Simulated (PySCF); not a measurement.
Predicted microwave data (PBE0-D3(BJ)/def2-SVP geometry optimisation, gas phase (PySCF)) for one isomer of C4H9Cl:

```
Rotational constants : A = 4605, B = 3151, C = 2025 MHz
Dipole components    : |μa| = 0.90 D, |μb| = 1.74 D, |μc| = 0.34 D
Inertial defect      : -20.54 u·Å²
κ                    : -0.13
```

Problem. Which candidate fits, each taken in the one conformer that was computed?
A. `CC(Cl)(C)C`
B. `[CH3:1][CH2:2][CH2:3][CH2:4][Cl:5]` with C1–C2–C3–C4 180°, C2–C3–C4–Cl5 180°
C. `[CH3:1][CH:2]([CH3:3])[CH2:4][Cl:5]` with C1–C2–C4–Cl5 63°
D. `[CH3:1][CH2:2][C@H:3]([CH3:4])[Cl:5]` with C1–C2–C3–C4 -176°

Solution. D. It is CC[C@H](C)Cl, an asymmetric top, point group C1. The candidates at the same level (rigid rotor, commonest isotopes):

```csv
SMILES,A (MHz),B (MHz),C (MHz),μa (D),μb (D),μc (D),Δ (u·Å²),point group,rotor
CCCCCl,16939,1321,1264,1.92,0.83,0.00,-12.64,Cs,near-prolate asymmetric top
CC(C)CCl,7555,2151,1797,1.82,0.63,0.27,-20.69,C1,asymmetric top
CC(C)(C)Cl,4544,3022,3021,2.07,0.00,0.00,-111.20,C3v,prolate symmetric top
CC[C@H](C)Cl,4605,3151,2025,0.90,1.74,0.34,-20.54,C1,asymmetric top
```

`CCCCCl` has A 268 % too high; `CC(C)(C)Cl` has C 49 % too high; `CC(C)CCl` has A 64 % too high. No structure here is proved a minimum.

Timing: 4 timed runs behind this (PBE0-D3(BJ)/def2-SVP geometry optimisation; inputs of 14 atoms) took 13 to 34 s of wall time each, on one thread (processor not recorded).
